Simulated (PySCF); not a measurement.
PySCF input file for C₃H₇, SMILES C[CH]C (connectivity only; charge and spin as stated), charge +1, multiplicity 1, ωB97X/def2-TZVPD. Geometry: PBE0-D3(BJ)/def2-TZVP. The spin state was assumed, not searched. The isomer is the one that the SMILES or the coordinates give; other isomers of the formula were not compared.

```python
import numpy as np
from pyscf import gto, scf, dft, lo
from pyscf.data import radii
from pyscf.prop.polarizability import rks as pol

mol = gto.M(
    atom='''
    C     1.27070508    0.02378800   -0.19673161
    C     0.00000000    0.00000000    0.45334519
    C    -1.27070508   -0.02378800   -0.19673161
    H     2.02404658    0.60416031    0.34519134
    H     1.24799644    0.20192068   -1.26996361
    H     1.60913243   -1.02925654   -0.02791152
    H    -0.00000000    0.00000000    1.54607574
    H    -1.60913244    1.02925654   -0.02791152
    H    -2.02404658   -0.60416030    0.34519135
    H    -1.24799644   -0.20192068   -1.26996361
    ''',
    basis='def2-TZVPD',
    charge=1,
    spin=0,
    symmetry=True,
    max_memory=1600,
    verbose=4,
)
mf = dft.RKS(mol, xc='wb97x').density_fit(auxbasis='def2-universal-jkfit')
mf.grids.level = 3
mf.conv_tol = 1e-10
mf.max_cycle = 100
mf.kernel()
mf.analyze()

# [left out here: the lines that compute and print the populations, bond orders and multipoles]
```

Log of the run:

```
PySCF version 2.14.0

[INPUT] verbose = 4
[INPUT] num. atoms = 10
[INPUT] num. electrons = 24
[INPUT] charge = 1
[INPUT] spin (= nelec alpha-beta = 2S) = 0
[INPUT] symmetry True subgroup None
[INPUT] Mole.unit = angstrom
[INPUT] Symbol           X                Y                Z      unit          X                Y                Z       unit  Magmom
[INPUT]  1 C      1.270705080000   0.023788000000  -0.196731610000 AA    2.401284586294   0.044952805051  -0.371768862945 Bohr   0.0
[INPUT]  2 C      0.000000000000   0.000000000000   0.453345190000 AA    0.000000000000   0.000000000000   0.856698248989 Bohr   0.0
[INPUT]  3 C     -1.270705080000  -0.023788000000  -0.196731610000 AA   -2.401284586294  -0.044952805051  -0.371768862945 Bohr   0.0
[INPUT]  4 H      2.024046580000   0.604160310000   0.345191340000 AA    3.824893699563   1.141697521232   0.652317093172 Bohr   0.0
[INPUT]  5 H      1.247996440000   0.201920680000  -1.269963610000 AA    2.358371476032   0.381574784086  -2.399883411064 Bohr   0.0
[INPUT]  6 H      1.609132430000  -1.029256540000  -0.027911520000 AA    3.040819590856  -1.945012972517  -0.052745128520 Bohr   0.0
[INPUT]  7 H      0.000000000000   0.000000000000   1.546075740000 AA    0.000000000000   0.000000000000   2.921659716434 Bohr   0.0
[INPUT]  8 H     -1.609132440000   1.029256540000  -0.027911520000 AA   -3.040819609753   1.945012972517  -0.052745128520 Bohr   0.0
[INPUT]  9 H     -2.024046580000  -0.604160300000   0.345191350000 AA   -3.824893699563  -1.141697502335   0.652317112069 Bohr   0.0
[INPUT] 10 H     -1.247996440000  -0.201920680000  -1.269963610000 AA   -2.358371476032  -0.381574784086  -2.399883411064 Bohr   0.0

nuclear repulsion = 77.1636807255411
point group symmetry = C2
symmetry origin: [-7.55890444e-10  7.55890455e-10 -7.55890461e-10]
symmetry axis x: [ 1.00000000e+00  6.78940292e-11 -7.05098381e-10]
symmetry axis y: [-6.78940288e-11  1.00000000e+00  5.60985812e-10]
symmetry axis z: [ 7.05098381e-10 -5.60985476e-10  1.00000000e+00]
num. orbitals of irrep A = 90
num. orbitals of irrep B = 84
number of shells = 74
number of NR pGTOs = 233
number of NR cGTOs = 174
basis = def2-TZVPD
ecp = {}


[settings echo left out]
init E= -118.765572896202
HOMO (A) = -0.395236191012884  LUMO (B) = -0.107473067586177  gap/eV = 7.83043
cycle= 1 E= -118.175985216531  delta_E= 0.59  |g|= 0.341  |ddm|= 2.27
HOMO (A) = -0.743335254986912  LUMO (B) = -0.328173316128474  gap/eV = 11.29713
cycle= 2 E= -118.20009388052  delta_E= -0.0241  |g|= 0.241  |ddm|= 0.909
HOMO (A) = -0.714014380972179  LUMO (B) = -0.256626925999306  gap/eV = 12.44615
cycle= 3 E= -118.213600506623  delta_E= -0.0135  |g|= 0.0299  |ddm|= 0.447
HOMO (A) = -0.706987054215946  LUMO (B) = -0.24941101709144  gap/eV = 12.45128
cycle= 4 E= -118.213898287307  delta_E= -0.000298  |g|= 0.00747  |ddm|= 0.286
HOMO (A) = -0.708087140463278  LUMO (B) = -0.250233185559765  gap/eV = 12.45884
cycle= 5 E= -118.213915360726  delta_E= -1.71e-05  |g|= 0.00259  |ddm|= 0.03
HOMO (A) = -0.707695349875244  LUMO (B) = -0.249937902449105  gap/eV = 12.45621
cycle= 6 E= -118.213917465442  delta_E= -2.1e-06  |g|= 0.000558  |ddm|= 0.0142
HOMO (A) = -0.707763538396656  LUMO (B) = -0.249955176437414  gap/eV = 12.45760
cycle= 7 E= -118.213917627864  delta_E= -1.62e-07  |g|= 0.00015  |ddm|= 0.00166
HOMO (A) = -0.707760988247676  LUMO (B) = -0.249948777904308  gap/eV = 12.45770
cycle= 8 E= -118.213917646682  delta_E= -1.88e-08  |g|= 2.78e-05  |ddm|= 0.000642
HOMO (A) = -0.707765228303335  LUMO (B) = -0.249952394952519  gap/eV = 12.45772
cycle= 9 E= -118.213917647135  delta_E= -4.53e-10  |g|= 4.72e-06  |ddm|= 0.000131
HOMO (A) = -0.707766094824882  LUMO (B) = -0.249953348561792  gap/eV = 12.45772
cycle= 10 E= -118.213917647148  delta_E= -1.27e-11  |g|= 8.11e-07  |ddm|= 2.72e-05
HOMO (A) = -0.707766016746063  LUMO (B) = -0.249953310184683  gap/eV = 12.45772
Extra cycle  E= -118.213917647149  delta_E= -5.4e-13  |g|= 3.11e-07  |ddm|= 6.09e-06
converged SCF energy = -118.213917647149
**** SCF Summaries ****
Total Energy =                        -118.213917647148563
Nuclear Repulsion Energy =              77.163680725541141
One-electron Energy =                 -303.731334764014548
Two-electron Energy =                  108.353736391324830
Two-electron Coulomb Energy =          126.911005028181108
DFT Exchange-Correlation Energy =      -18.557268636856275
HOMO-LUMO gap [eV] =                    12.457718283102709
Wave-function symmetry = A
occupancy for each irrep:      A    B
                               7    5
**** MO energy ****
MO #1 (A #1), energy= -10.605593989975 occ= 2
MO #2 (B #1), energy= -10.4902795517104 occ= 2
MO #3 (A #2), energy= -10.4902665359795 occ= 2
MO #4 (A #3), energy= -1.20340125728745 occ= 2
MO #5 (B #2), energy= -1.08373658333862 occ= 2
MO #6 (A #4), energy= -0.938041295813139 occ= 2
MO #7 (A #5), energy= -0.836213741040112 occ= 2
MO #8 (B #3), energy= -0.788051864472592 occ= 2
MO #9 (B #4), energy= -0.780571703561393 occ= 2
[...]
pop of  0 C 3py           0.00180
pop of  0 C 3pz           0.00296
pop of  0 C 4px           0.00062
pop of  0 C 4py           0.00045
pop of  0 C 4pz           0.00050
pop of  0 C 3dxy          0.00013
pop of  0 C 3dyz          0.00126
pop of  0 C 3dz^2         0.00138
pop of  0 C 3dxz          0.00201
pop of  0 C 3dx2-y2       0.00193
pop of  0 C 4dxy          0.00042
pop of  0 C 4dyz          0.00009
pop of  0 C 4dz^2         0.00087
pop of  0 C 4dxz          0.00047
pop of  0 C 4dx2-y2       0.00019
pop of  0 C 5dxy          0.00024
pop of  0 C 5dyz          0.00012
pop of  0 C 5dz^2         0.00039
pop of  0 C 5dxz          0.00044
pop of  0 C 5dx2-y2       0.00025
pop of  0 C 4f-3          0.00028
pop of  0 C 4f-2          0.00013
pop of  0 C 4f-1          0.00027
pop of  0 C 4f+0          0.00107
pop of  0 C 4f+1          0.00003
pop of  0 C 4f+2          0.00012
pop of  0 C 4f+3          0.00045
pop of  1 C 1s            1.99992
pop of  1 C 2s            1.05072
pop of  1 C 3s            0.00301
pop of  1 C 4s            0.00055
pop of  1 C 5s            0.00073
pop of  1 C 6s            0.00055
pop of  1 C 2px           1.06923
pop of  1 C 2py           0.38054
pop of  1 C 2pz           1.16133
pop of  1 C 3px           0.00339
pop of  1 C 3py           0.00139
pop of  1 C 3pz           0.00402
pop of  1 C 4px           0.00052
pop of  1 C 4py           0.00027
pop of  1 C 4pz           0.00055
pop of  1 C 3dxy          0.00136
pop of  1 C 3dyz          0.00012
pop of  1 C 3dz^2         0.00187
pop of  1 C 3dxz          0.00212
pop of  1 C 3dx2-y2       0.00172
pop of  1 C 4dxy          0.00034
pop of  1 C 4dyz          0.00013
pop of  1 C 4dz^2         0.00095
pop of  1 C 4dxz          0.00053
pop of  1 C 4dx2-y2       0.00030
pop of  1 C 5dxy          0.00087
pop of  1 C 5dyz          0.00013
pop of  1 C 5dz^2         0.00071
pop of  1 C 5dxz          0.00033
pop of  1 C 5dx2-y2       0.00015
pop of  1 C 4f-3          0.00022
pop of  1 C 4f-2          0.00001
pop of  1 C 4f-1          0.00000
pop of  1 C 4f+0          0.00098
pop of  1 C 4f+1          0.00005
pop of  1 C 4f+2          0.00061
pop of  1 C 4f+3          0.00041
pop of  2 C 1s            1.99990
pop of  2 C 2s            1.01280
pop of  2 C 3s            0.00232
pop of  2 C 4s            0.00136
pop of  2 C 5s            0.00026
pop of  2 C 6s            0.00018
pop of  2 C 2px           1.04052
pop of  2 C 2py           1.11077
pop of  2 C 2pz           1.15293
pop of  2 C 3px           0.00371
pop of  2 C 3py           0.00180
pop of  2 C 3pz           0.00296
pop of  2 C 4px           0.00062
pop of  2 C 4py           0.00045
pop of  2 C 4pz           0.00050
pop of  2 C 3dxy          0.00013
pop of  2 C 3dyz          0.00126
pop of  2 C 3dz^2         0.00138
pop of  2 C 3dxz          0.00201
pop of  2 C 3dx2-y2       0.00193
pop of  2 C 4dxy          0.00042
pop of  2 C 4dyz          0.00009
pop of  2 C 4dz^2         0.00087
pop of  2 C 4dxz          0.00047
pop of  2 C 4dx2-y2       0.00019
pop of  2 C 5dxy          0.00024
pop of  2 C 5dyz          0.00012
pop of  2 C 5dz^2         0.00039
pop of  2 C 5dxz          0.00044
pop of  2 C 5dx2-y2       0.00025
pop of  2 C 4f-3          0.00028
pop of  2 C 4f-2          0.00013
pop of  2 C 4f-1          0.00027
pop of  2 C 4f+0          0.00107
pop of  2 C 4f+1          0.00003
pop of  2 C 4f+2          0.00012
pop of  2 C 4f+3          0.00045
pop of  3 H 1s            0.79224
pop of  3 H 2s            0.00495
pop of  3 H 3s            0.00303
pop of  3 H 2px           0.00127
pop of  3 H 2py           0.00057
pop of  3 H 2pz           0.00044
pop of  3 H 3px           0.00065
pop of  3 H 3py           0.00063
pop of  3 H 3pz           0.00092
pop of  4 H 1s            0.81568
pop of  4 H 2s            0.00466
pop of  4 H 3s            0.00299
pop of  4 H 2px           0.00057
pop of  4 H 2py           0.00032
pop of  4 H 2pz           0.00144
pop of  4 H 3px           0.00113
pop of  4 H 3py           0.00076
pop of  4 H 3pz           0.00019
pop of  5 H 1s            0.76025
pop of  5 H 2s            0.00470
pop of  5 H 3s            0.00264
pop of  5 H 2px           0.00088
pop of  5 H 2py           0.00125
pop of  5 H 2pz           0.00027
pop of  5 H 3px           0.00095
pop of  5 H 3py           0.00024
pop of  5 H 3pz           0.00108
pop of  6 H 1s            0.79820
pop of  6 H 2s            0.00625
pop of  6 H 3s            0.00385
pop of  6 H 2px           0.00068
pop of  6 H 2py           0.00009
pop of  6 H 2pz           0.00187
pop of  6 H 3px           0.00110
pop of  6 H 3py           0.00046
pop of  6 H 3pz           0.00026
pop of  7 H 1s            0.76025
pop of  7 H 2s            0.00470
pop of  7 H 3s            0.00264
pop of  7 H 2px           0.00088
pop of  7 H 2py           0.00125
pop of  7 H 2pz           0.00027
pop of  7 H 3px           0.00095
pop of  7 H 3py           0.00024
pop of  7 H 3pz           0.00108
pop of  8 H 1s            0.79224
pop of  8 H 2s            0.00495
pop of  8 H 3s            0.00303
pop of  8 H 2px           0.00127
pop of  8 H 2py           0.00057
pop of  8 H 2pz           0.00044
pop of  8 H 3px           0.00065
pop of  8 H 3py           0.00063
pop of  8 H 3pz           0.00092
pop of  9 H 1s            0.81568
pop of  9 H 2s            0.00466
pop of  9 H 3s            0.00299
pop of  9 H 2px           0.00057
pop of  9 H 2py           0.00032
pop of  9 H 2pz           0.00144
pop of  9 H 3px           0.00113
pop of  9 H 3py           0.00076
pop of  9 H 3pz           0.00019
 [note: PySCF takes these on meta-Lowdin orbitals]
 ** Mulliken atomic charges  **
charge of    0C =     -0.34365
charge of    1C =      0.30940
charge of    2C =     -0.34365
charge of    3H =      0.19530
charge of    4H =      0.17228
charge of    5H =      0.22775
charge of    6H =      0.18724
charge of    7H =      0.22775
charge of    8H =      0.19530
charge of    9H =      0.17228

WARN: System has nonzero charge 1; the dipole moment is origin-dependent.
Location of origin: [0. 0. 0.]

Dipole moment(X, Y, Z, Debye): -0.00000,  0.00000,  0.81541
Mulliken charges [-1.0509  0.3434 -1.0509  0.3935  0.3917  0.3741  0.4398  0.3741  0.3935
  0.3917] spin [0. 0. 0. 0. 0. 0. 0. 0. 0. 0.]
lowdin charges [-0.0128  0.0312 -0.0128  0.1291  0.1181  0.171   0.158   0.171   0.1291
  0.1181] spin [0. 0. 0. 0. 0. 0. 0. 0. 0. 0.]
meta_lowdin charges [-0.3437  0.3094 -0.3437  0.1953  0.1723  0.2278  0.1872  0.2278  0.1953
  0.1723] spin [0. 0. 0. 0. 0. 0. 0. 0. 0. 0.]
IAO charges [-0.4421  0.2672 -0.4421  0.2299  0.2063  0.2605  0.2235  0.2605  0.2299
  0.2063] spin [0. 0. 0. 0. 0. 0. 0. 0. 0. 0.]
bond order C1-C2: Mayer 0.937, Wiberg (Lowdin) 1.549
bond order C1-C3: Mayer 0.059, Wiberg (Lowdin) 0.286
bond order C2-C3: Mayer 0.937, Wiberg (Lowdin) 1.549
bond order C1-H4: Mayer 0.862, Wiberg (Lowdin) 0.817
bond order C2-H4: Mayer -0.009, Wiberg (Lowdin) 0.194
bond order C1-H5: Mayer 0.882, Wiberg (Lowdin) 0.830
bond order C2-H5: Mayer -0.047, Wiberg (Lowdin) 0.180
bond order C1-H6: Mayer 0.824, Wiberg (Lowdin) 0.742
bond order C2-H6: Mayer 0.056, Wiberg (Lowdin) 0.235
bond order C1-H7: Mayer -0.035, Wiberg (Lowdin) 0.158
bond order C2-H7: Mayer 0.754, Wiberg (Lowdin) 0.776
bond order C3-H7: Mayer -0.035, Wiberg (Lowdin) 0.158
bond order C2-H8: Mayer 0.056, Wiberg (Lowdin) 0.235
bond order C3-H8: Mayer 0.824, Wiberg (Lowdin) 0.742
bond order C2-H9: Mayer -0.009, Wiberg (Lowdin) 0.194
bond order C3-H9: Mayer 0.862, Wiberg (Lowdin) 0.817
bond order C2-H10: Mayer -0.047, Wiberg (Lowdin) 0.180
bond order C3-H10: Mayer 0.882, Wiberg (Lowdin) 0.830
dipole / D [-0.      0.      0.8154] traceless quadrupole (Buckingham) / D A [[ 6.3308 -1.1697 -0.    ]
 [-1.1697 -4.4081 -0.    ]
 [-0.     -0.     -1.9228]]
ESP charges [-0.4877  0.4597 -0.4877  0.2247  0.2208  0.2496  0.1256  0.2496  0.2247
  0.2208]
Isotropic polarizability 34.0506018397
Polarizability anisotropy 15.0980271152
```

Self-consistency was reached.
